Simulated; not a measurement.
The input, for the program:

```yaml
crystal:
  periodic: [false, false, false]
  atoms:
    - {symbol: Si, position_ang: [-0.031709, 0.031761, 0.031513]}
    - {symbol: H, position_ang: [0.824141, 0.890506, 0.888343]}
    - {symbol: H, position_ang: [-0.891260, -0.822663, 0.888958]}
    - {symbol: H, position_ang: [-0.886438, 0.887296, -0.829637]}
    - {symbol: H, position_ang: [1.837092, -1.840141, -1.825740]}
basis:
  gaussian: {orbitals: cc-pVDZ}
correlation: {active_space: {window: {electrons: 2, orbitals: 2}, states: [{multiplicity: 2, weights: []}]}}
```

```sh
$ dft run in.yaml --threads 1 --pin off --events-out ev --progress --plain --max-ram 2393MiB
```

Problem. One thing in this input was set wrong on purpose, beside settings that are merely unusual. What is the gravest fault, and what does the program do?

Solution. Impossible set of states or weights. How the run ends: refused.
```
Error: set 0 has no weights, but each of its states needs one positive weight
```

Timing: the run behind this (5 atoms in its input) lasted 0.03 s of wall time on one thread of Intel Xeon 6975P-C. The host was shared, so the time is rough. The program was a development build.
